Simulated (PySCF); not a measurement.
# Which proton of `C=NC1=CCC1` (C5H7N) is most acidic?

Molecule: `C=NC1=CCC1` (C5H7N). Coordinates in Å; atoms count from 1 in this order:
```
C     2.3017    0.5945   -0.4543
N     1.6941   -0.4819   -0.1546
C     0.3397   -0.4258    0.0923
C    -0.5468   -1.3848    0.4292
C    -1.7079   -0.4251    0.4804
C    -0.6921    0.6907    0.0924
H     1.8016    1.5790   -0.5287
H     3.3814    0.5656   -0.6534
H    -0.4522   -2.4593    0.6006
H    -2.5057   -0.6009   -0.2605
H    -2.1789   -0.2972    1.4695
H    -0.8805    1.1718   -0.8814
H    -0.5522    1.4755    0.8537
```

Energies: ωB97X-D3(BJ)/ma-def2-SVP (PySCF, density fitting, integration grid level 2) on PBE0-D3(BJ)/def2-SVP structures. The prefix ma- adds one diffuse s and one diffuse p function on all atoms but H. ωB97X-D3(BJ) is ωB97X-V with D3(BJ) in place of VV10. Zero-point and thermal terms (298.15 K, 1 bar) come from unscaled GFN2-xTB harmonic frequencies, with soft modes damped to free rotors in the entropy. These were taken at the GFN2-xTB minima.

```jsonl
{"site": "C5 (allylic carbon)", "product": "C=NC1=C[CH-]C1", "ΔH(acid) / kcal/mol": "384.6", "ΔG(acid) / kcal/mol": "376.9", "gas share": "> 99.9 %", "above best in diethyl ether / kcal/mol": "0.00"}
{"site": "C1 (imine carbon)", "product": "[CH-]=NC1=CCC1", "ΔH(acid) / kcal/mol": "394.3", "ΔG(acid) / kcal/mol": "386.4", "gas share": "< 0.1 %", "above best in diethyl ether / kcal/mol": "6.24"}
{"site": "C4 (alkene carbon)", "product": "C=NC1=[C-]CC1", "ΔH(acid) / kcal/mol": "396.9", "ΔG(acid) / kcal/mol": "389.3", "gas share": "< 0.1 %", "above best in diethyl ether / kcal/mol": "6.93"}
{"site": "C6 (allylic carbon)", "product": "C=NC1=CC[CH-]1", "ΔH(acid) / kcal/mol": "398.7", "ΔG(acid) / kcal/mol": "391.1", "gas share": "< 0.1 %", "above best in diethyl ether / kcal/mol": "11.76"}
```

ΔH and ΔG refer to AH → A⁻ + H⁺ in the gas phase. Shares are Boltzmann weights among the listed products; an error of 10 kJ/mol changes a ratio about 56-fold. Sites whose products fell apart, merged with another or lost in a GFN2-xTB screen aren't listed. Values in solvent are IEF-PCM free energies relative to the most favourable product.

Of the listed sites C5 (allylic carbon) is favoured in the gas phase, 9.4 kcal/mol ahead of C1 in free energy.

In diethyl ether the product from C5 is solvated 38.9 kcal/mol more strongly than the parent (electrostatics only).

Caveats: structures of the anions come from def2-SVP, which lacks diffuse functions; ma-def2-SVP is a small basis, whose errors can reach tens of kJ/mol; the order of C1 and C4, of C4 and C6 is undecided: the gaps lie inside the method's error (some 20 kJ/mol, one structure a species); one E/Z form of each vinyl-type anion was tried, and another may lie lower.

Differences come from unrounded values, so a last digit can differ from that of the printed terms.

Run time: the PySCF run behind this (13 atoms in its input) needed 3.9 min of wall time on one thread of Arm Neoverse N1, with a peak memory of 0.66 GiB. The host was shared, so the time is rough.
